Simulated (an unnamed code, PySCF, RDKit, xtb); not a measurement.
**C5H10F+: a search for the lowest isomer**

Task: start from the formula C5H10F+ (charge +1), draw up candidate structures, narrow them down in stages, and characterise the one that lies lowest at 298.15 K.

The funnel: GFN2-xTB relaxations, single points with a density functional, relaxations at PBE-D3(BJ)/def2-SVP, harmonic vibrations, and a last energy at a higher level. All values are calculated.

12 further runs of the same task are left out: 12 set aside as unsound or not needed.

### Step 1. Candidates

All bonding patterns within simple valence rules are listed by program: one Lewis structure each, at most two rings and one unusual centre or charged pair. O–O, O–halogen and N–halogen bonds and N–N–N chains are not drawn. That gives 32 candidates.

c041 CC[C+](C)CF; c058 C[CH+][C@H](C)CF; c060 [CH2+][C@H](F)CCC; c088 CC(C)(C)[CH+]F; c133 C[CH+]CCCF; c167 CC(C)C[CH+]F; c168 [CH2+]C[C@H](C)CF; c177 C[C+](F)C(C)C; c188 CC[CH+]CCF; c241 C[CH+]C(C)(C)F; c257 CCC[C+](C)F; c269 [CH2+]CC(C)(C)F; c321 CCCC[CH+]F; c349 [CH2+]CCCCF; c397 [CH2+]C(C)(C)CF; c403 [CH2+][C@H](CC)CF; c461 CCC[CH+]CF; c483 C[C+](C)[C@H](C)F; c537 [CH2+][C@@H](C)[C@H](C)F; c639 CC[C@H](C)[CH+]F; c645 CC[C+](F)CC; c657 [CH2+][C@](C)(F)CC; c672 [CH2+]CC[C@H](C)F; c700 C[C+](C)CCF; c715 C[CH+]C[C@H](C)F; c746 CC(C)[CH+]CF; c791 [CH2+][C@H](F)C(C)C; c795 C[CH+][C@H](F)CC; c836 CC[CH+][C@H](C)F; c893 [CH2+]C[C@H](F)CC; c949 [CH2+][C@H](C)[C@H](C)F; c988 [CH2+][C@H](C)CCF.

Candidates are built by distance geometry, with a force field where one applies, in up to four conformers (letters a to d).

**Question.** With final energies at CCSD(T)/def2-SVP + MP2/def2-TZVPP - MP2/def2-SVP, which structure will this search put lowest in free energy, and by what margin?

| quantity | value |
| --- | --- |
| lowest structure found | C[C+](F)C(C)C, singlet, C1 |
| next finalist | CC[C+](F)CC, singlet, 1.6 kcal/mol higher in G |
| share at equilibrium, among the finalists | 88.5 % |
| harmonic wavenumbers, lowest and highest (PBE-D3(BJ)/def2-SVP) | 63 and 3123 cm⁻¹ |
| rotational constants, same geometry | 0.1481, 0.09325, 0.07387 cm⁻¹ |
| HOMO energy (PBE0/def2-SVPD) | -14.96 eV |
| LUMO energy (PBE0/def2-SVPD) | -8.49 eV |
| HOMO–LUMO gap (PBE0/def2-SVPD) | 6.48 eV |
| lowest excitation (TD-CAM-B3LYP/def2-SVPD) | 5.34 eV (f = 0.011) |
| strongest of the states computed, same level | 7.47 eV (f = 0.104) |
| lowest triplet excitation, same level, Tamm-Dancoff | 4.70 eV |
| vertical ionisation energy | 17.10 eV |
| vertical recombination energy (electron added) | 6.48 eV |
| vertical triplet less singlet | +4.57 eV |

The lowest structure found is `C[C+](F)C(C)C`. The margin, 1.6 kcal/mol, is modest. r2SCAN-D4/def2-SVP and MP2/def2-SVP already put its bonding pattern lowest among the structures in one piece; GFN2-xTB favours the singlet C[C+](C)CCF (c700a, not a finalist); HF/STO-3G, PBE-D3(BJ)/def2-SVP and HF/def2-SVP favour the singlet CC[C+](F)CC. 51 minima inside the window were never screened. The search is not exhaustive (a finite list of starts, one conformer a finalist), so a lower isomer can't be ruled out. Patterns outside the rules of the enumeration were met only by chance.

One program was a development build of the unnamed code.
